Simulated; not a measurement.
Rock-salt EuO, treated with r²SCAN-D4 (PAW).

Input file:

Input:
```yaml
crystal:
  lattice:
    - [0.0, 2.5165939488, 2.5165939488]
    - [2.5165939488, 0.0, 2.5165939488]
    - [2.5165939488, 2.5165939488, 0.0]
  atoms:
    - { symbol: Eu, position: [0.0, 0.0, 0.0], spin: 7.0 }
    - { symbol: O, position: [0.5, 0.5, 0.5], spin: 0.0 }
basis:
  ecutwfc: 560
  ecutrho_ratio: 4
  xc_grid: 3
kpoints:
  mp_grid: { grid: [12, 12, 12] }
  band_path:
    path:
      - [0.0, 0.0, 0.0]
      - [0.041667, 0.0, 0.041667]
      - [0.083333, 0.0, 0.083333]
      - [0.125, 0.0, 0.125]
      - [0.166667, 0.0, 0.166667]
      - [0.208333, 0.0, 0.208333]
      - [0.25, 0.0, 0.25]
      - [0.291667, 0.0, 0.291667]
      - [0.333333, 0.0, 0.333333]
      - [0.375, 0.0, 0.375]
      - [0.416667, 0.0, 0.416667]
      - [0.458333, 0.0, 0.458333]
      - [0.5, 0.0, 0.5]
      - [0.541667, 0.083333, 0.541667]
      - [0.583333, 0.166667, 0.583333]
      - [0.625, 0.25, 0.625]
      - [0.375, 0.375, 0.75]
      - [0.346154, 0.346154, 0.692308]
      - [0.317308, 0.317308, 0.634615]
      - [0.288462, 0.288462, 0.576923]
      - [0.259615, 0.259615, 0.519231]
      - [0.230769, 0.230769, 0.461538]
      - [0.201923, 0.201923, 0.403846]
      - [0.173077, 0.173077, 0.346154]
      - [0.144231, 0.144231, 0.288462]
      - [0.115385, 0.115385, 0.230769]
      - [0.086538, 0.086538, 0.173077]
      - [0.057692, 0.057692, 0.115385]
      - [0.028846, 0.028846, 0.057692]
      - [0.045455, 0.045455, 0.045455]
      - [0.090909, 0.090909, 0.090909]
      - [0.136364, 0.136364, 0.136364]
      - [0.181818, 0.181818, 0.181818]
      - [0.227273, 0.227273, 0.227273]
      - [0.272727, 0.272727, 0.272727]
      - [0.318182, 0.318182, 0.318182]
      - [0.363636, 0.363636, 0.363636]
      - [0.409091, 0.409091, 0.409091]
      - [0.454545, 0.454545, 0.454545]
      - [0.5, 0.5, 0.5]
      - [0.5, 0.46875, 0.53125]
      - [0.5, 0.4375, 0.5625]
      - [0.5, 0.40625, 0.59375]
      - [0.5, 0.375, 0.625]
      - [0.5, 0.34375, 0.65625]
      - [0.5, 0.3125, 0.6875]
      - [0.5, 0.28125, 0.71875]
      - [0.5, 0.25, 0.75]
      - [0.5, 0.2, 0.7]
      - [0.5, 0.15, 0.65]
      - [0.5, 0.1, 0.6]
      - [0.5, 0.05, 0.55]
    npoints: 1
hamiltonian:
  xc: r2scan
  dispersion: d4
  pseudopotentials: { kind: paw }
scf:
  occupations: { method: fermi_dirac, width: 0.01 }
  convergence: { dr2_threshold: 0.0000000002 }
output:
  forces: true
  stress: true
  eigenvalues: true
  write_bands: true
magnetization:
  spin_polarized: true
```

Excerpt of the program's output:

```
Crystal: 2 atoms, lattice volume = 31.876 Å³
Basis set: ecut = 560 eV, 941 PW (Γ), exchange–correlation on 90×90×90 points (27 copies of the dense FFT grid, shifted against one another)
Bands: 19, of which v1, the nominal top of the filled ones, is band 12 counted from 1 (11 counted from 0)
Symmetry: 48 space group operations
Space group: Fm-3m (ITA 225), of the structure as read, at distance tolerance 3.2e-5 Å
k-points: 72 of 1728
Initial density: superposition of atomic densities (chi_scale 0.1, normalization cell)
Functional: x = r2scan, c = r2scan; τ floored in thin density (d = 2e-4 eV/Å³)
spin=Collinear: Kerker preconditioning applied to the charge; magnetization (m = ρ↑ − ρ↓) channel mixes plain (no charge-response kernel on spin).
SCF 1 converged in 23 iterations: F = -9352.443632 eV  dr2 = 4.22e-12
SCF converged after 23 iterations
Magnetization: 6.9741 μB (14.9871 up, 8.0129 down)
Free energy (F): -9352.443632 eV
Internal energy: -9352.443283 eV  (E = F + TS)
E sigma→0 (E₀):  -9352.443458 eV
Fermi energy:    15.086627 eV
--- Forces (eV/Å), atoms counted from 1 ---
  atom   1  Eu    -0.00000000     0.00000000     0.00000000
  atom   2  O      0.00000000    -0.00000000     0.00000000
--- Stress (GPa, compression-positive) ---
       -0.003589       0.000000      -0.000000
       -0.000000      -0.003589       0.000000
        0.000000       0.000000      -0.003589
  P = ⅓ Tr σ = -0.0036 GPa (-0.036 kbar)
```

The PAW data were made under PBE.

Note: the gap of the solid is closed in this run. Note: the 4f shell is treated without U or exact exchange, so its levels and filling can be wrong. Note: this level leaves the solid without a gap, although one is measured.

The program is an electronic-structure code.
